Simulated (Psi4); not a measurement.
CH4S, charge -1, doublet, at the geometry of the source list (a state made from the parent by changing its charge; the spin is typed, not shown lowest) (a gas-phase anion, which may not be bound at this level); HF/3-21G run with Psi4 1.11.

Input for Psi4:
```
memory 2 GB

molecule {
-1 2
  C    -0.50390000   -0.01360000    0.01140000
  S     1.12520000    0.78930000   -0.10180000
  H    -0.59580000   -0.52580000    0.96380000
  H    -1.23950000    0.78140000   -0.05410000
  H    -0.63110000   -0.70500000   -0.81550000
  H     1.84520000   -0.32630000   -0.00380000
}

set basis 3-21g
set reference uhf
set damping_percentage 20

energy('scf')
print_variables()
```

Output, abridged:

```
   => Loading Basis Set <=

    Name: 3-21G
    Role: ORBITAL
    Keyword: BASIS

         ---------------------------------------------------------
                                   SCF
               by Justin Turney, Rob Parrish, Andy Simmonett
                          and Daniel G. A. Smith
                              UHF Reference
         ---------------------------------------------------------

  ==> Geometry <==

    Molecular point group: c1
    Full point group: C1

    Geometry (in Angstrom), charge = -1, multiplicity = 2:

       Center              X                  Y                   Z               Mass
    ------------   -----------------  -----------------  -----------------  -----------------
         C           -1.114317826495    -0.519618332483     0.074454935111    12.000000000000
         S            0.514782173505     0.283281667517    -0.038745064889    31.972071174400
         H           -1.206217826495    -1.031818332483     1.026854935111     1.007825032230
         H           -1.849917826495     0.275381667517     0.008954935111     1.007825032230
         H           -1.241517826495    -1.211018332483    -0.752445064889     1.007825032230
         H            1.234782173505    -0.832318332483     0.059254935111     1.007825032230

  Running in c1 symmetry.

  Rotational constants: A =      3.44237  B =      0.43251  C =      0.41471 [cm^-1]
  Rotational constants: A = 103199.73021  B =  12966.31890  C =  12432.72783 [MHz]
  Nuclear repulsion =   56.442455758752693

  Charge       = -1
  Multiplicity = 2
  Electrons    = 27
  Nalpha       = 14
  Nbeta        = 13

  ==> Algorithm <==

  SCF Algorithm Type is DF.
  DIIS enabled.
  MOM disabled.
  Fractional occupation disabled.
  Guess Type is SAD.
  Energy threshold   = 1.00e-06
  Density threshold  = 1.00e-06
  Integral threshold = 1.00e-12

  ==> Primary Basis <==

  Basis Set: 3-21G
    Blend: 3-21G
    Number of shells: 20
    Number of basis functions: 30
    Number of Cartesian functions: 30
    Spherical Harmonics?: false
    Max angular momentum: 1

   => Loading Basis Set <=

    Name: (3-21G AUX)
    Role: JKFIT
    Keyword: DF_BASIS_SCF

  ==> Integral Setup <==

  SCF_SUBTYPE=INCORE selected. In-core MEM_DF algorithm will be used.
  Using in-core AOs.

  ==> MemDFJK: Density-Fitted J/K Matrices <==

    J tasked:                   Yes
    K tasked:                   Yes
    wK tasked:                   No
    Algorithm:                 Core
    Schwarz Cutoff:           1E-12
    Mask sparsity (%):       0.2222
    Fitting Condition:        1E-10

   => Auxiliary Basis Set <=

  Basis Set: (3-21G AUX)
    Blend: DEF2-UNIVERSAL-JKFIT
    Number of shells: 87
    Number of basis functions: 324
    Number of Cartesian functions: 324
    Spherical Harmonics?: false
    Max angular momentum: 4

  Minimum eigenvalue in the overlap matrix is 2.8747601137E-02.
  Reciprocal condition number of the overlap matrix is 7.0404444042E-03.
    Using symmetric orthogonalization.

  ==> Pre-Iterations <==

  SCF Guess: Superposition of Atomic Densities via on-the-fly atomic UHF (no occupation information).

   -------------------------
    Irrep   Nso     Nmo
   -------------------------
     A         30      30
   -------------------------
    Total      30      30
   -------------------------

  ==> Iterations <==

                           Total Energy        Delta E     RMS |[F,P]|

   @DF-UHF iter SAD:  -435.09149270770359   -4.35091e+02   0.00000e+00
   @DF-UHF iter   1:  -435.25197475486146   -1.60482e-01   1.23456e-02 ADIIS/DIIS
   @DF-UHF iter   2:  -435.33275496292566   -8.07802e-02   5.37580e-03 ADIIS/DIIS/DAMP=20%
   @DF-UHF iter   3:  -435.19491301417969    1.37842e-01   1.13484e-03 ADIIS/DIIS/DAMP=20%
   @DF-UHF iter   4:  -435.33245557403296   -1.37543e-01   8.02956e-04 ADIIS/DIIS/DAMP=20%
   @DF-UHF iter   5:  -435.33951994421761   -7.06437e-03   3.58364e-04 ADIIS/DIIS/DAMP=20%
[...]
   @DF-UHF iter  73:  -435.34691770740187   -9.56775e-04   2.11437e-04 ADIIS/DIIS/DAMP=20%
   @DF-UHF iter  74:  -435.34699273361383   -7.50262e-05   2.18741e-04 ADIIS/DIIS/DAMP=20%
   @DF-UHF iter  75:  -435.34718205825578   -1.89325e-04   2.23415e-04 ADIIS/DIIS/DAMP=20%
   @DF-UHF iter  76:  -435.34695451630859    2.27542e-04   2.13612e-04 ADIIS/DIIS/DAMP=20%
   @DF-UHF iter  77:  -435.34678366686001    1.70849e-04   2.14392e-04 ADIIS/DIIS/DAMP=20%
   @DF-UHF iter  78:  -435.34694049693979   -1.56830e-04   2.30502e-04 ADIIS/DIIS/DAMP=20%
   @DF-UHF iter  79:  -435.34685158415363    8.89128e-05   2.25812e-04 ADIIS/DIIS/DAMP=20%
   @DF-UHF iter  80:  -435.34759848430321   -7.46900e-04   2.42184e-04 ADIIS/DIIS/DAMP=20%
   @DF-UHF iter  81:  -435.34825852937888   -6.60045e-04   2.32933e-04 ADIIS/DIIS/DAMP=20%
   @DF-UHF iter  82:  -435.34841816844414   -1.59639e-04   2.35018e-04 ADIIS/DIIS/DAMP=20%
   @DF-UHF iter  83:  -435.34640143874873    2.01673e-03   1.69605e-04 ADIIS/DIIS/DAMP=20%
   @DF-UHF iter  84:  -435.34687067991865   -4.69241e-04   2.09581e-04 ADIIS/DIIS/DAMP=20%
   @DF-UHF iter  85:  -435.34548557584225    1.38510e-03   2.18440e-04 ADIIS/DIIS/DAMP=20%
   @DF-UHF iter  86:  -435.34814214982822   -2.65657e-03   2.52915e-04 ADIIS/DIIS/DAMP=20%
   @DF-UHF iter  87:  -435.34833992909756   -1.97779e-04   2.63861e-04 ADIIS/DIIS/DAMP=20%
   @DF-UHF iter  88:  -435.34731111976254    1.02881e-03   1.96160e-04 ADIIS/DIIS/DAMP=20%
   @DF-UHF iter  89:  -435.34692482480318    3.86295e-04   1.89940e-04 ADIIS/DIIS/DAMP=20%
   @DF-UHF iter  90:  -435.34661956035018    3.05264e-04   1.82584e-04 ADIIS/DIIS/DAMP=20%
   @DF-UHF iter  91:  -435.34767513779889   -1.05558e-03   2.23444e-04 ADIIS/DIIS/DAMP=20%
   @DF-UHF iter  92:  -435.34641760194239    1.25754e-03   1.91026e-04 ADIIS/DIIS/DAMP=20%
   @DF-UHF iter  93:  -435.34510962397644    1.30798e-03   1.81413e-04 ADIIS/DIIS/DAMP=20%
   @DF-UHF iter  94:  -435.34728914128334   -2.17952e-03   2.51234e-04 ADIIS/DIIS/DAMP=20%
   @DF-UHF iter  95:  -435.34782849374631   -5.39352e-04   2.72630e-04 ADIIS/DIIS/DAMP=20%
   @DF-UHF iter  96:  -435.34758410554792    2.44388e-04   2.67949e-04 ADIIS/DIIS/DAMP=20%
   @DF-UHF iter  97:  -435.34686255647750    7.21549e-04   2.22749e-04 ADIIS/DIIS/DAMP=20%
   @DF-UHF iter  98:  -435.34801711780665   -1.15456e-03   2.50278e-04 ADIIS/DIIS/DAMP=20%
   @DF-UHF iter  99:  -435.34752414355910    4.92974e-04   2.25664e-04 ADIIS/DIIS/DAMP=20%
   @DF-UHF iter 100:  -435.34693906222941    5.85081e-04   2.12923e-04 ADIIS/DIIS/DAMP=20%

PsiException: Could not converge SCF iterations in 100 iterations.

  Failed to converge.

Traceback (most recent call last):
  File "psi4", line 375, in <module>
  File "<string>", line 28, in <module>
  File "site-packages/psi4/driver/driver.py", line 533, in energy
  File "site-packages/psi4/driver/procrouting/proc.py", line 2760, in run_scf
  File "site-packages/psi4/driver/procrouting/proc.py", line 2047, in scf_helper
  File "site-packages/psi4/driver/procrouting/scf_proc/scf_iterator.py", line 93, in scf_compute_energy
  File "site-packages/psi4/driver/procrouting/scf_proc/scf_iterator.py", line 86, in scf_compute_energy
  File "site-packages/psi4/driver/procrouting/scf_proc/scf_iterator.py", line 609, in scf_iterate

psi4.driver.p4util.exceptions.SCFConvergenceError: Could not converge SCF iterations in 100 iterations.

Printing out the relevant lines from the Psithon --> Python processed input file:
    """)
    core.IO.set_default_namespace("")
    core.set_global_option("BASIS", "3-21g")
    core.set_global_option("REFERENCE", "uhf")
    core.set_global_option("DAMPING_PERCENTAGE", 20)
--> energy('scf')
    print_variables()

!-------------------------------------------------------!
!                                                       !
!  Could not converge SCF iterations in 100 iterations. !
!                                                       !
!-------------------------------------------------------!
```

The run did not converge; its last values are not results.
